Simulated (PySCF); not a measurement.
Vertical excitations of a molecule C4H4N2 from PySCF with TDDFT-PBE/def2-SVPD, as energy in eV (oscillator strength): 3.50 (0.004), 3.90 (0.000), 5.07 (0.000), 5.37 (0.076), 5.44 (0.000), 6.10 (0.000), 6.47 (0.068), 6.57 (0.075), 7.09 (0.000), 7.13 (0.016). Lowest triplet (TDA): 2.88 eV. Coordinates come from a PBE0-D3(BJ)/def2-SVP optimisation. The values are those of a single conformer.

**Question.** Identify the compound among the candidates.
A. N#CC1=NCC1
B. c1cncnc1
C. C=C1N=CC=N1
D. c1cnccn1

**Answer.** D, c1cnccn1
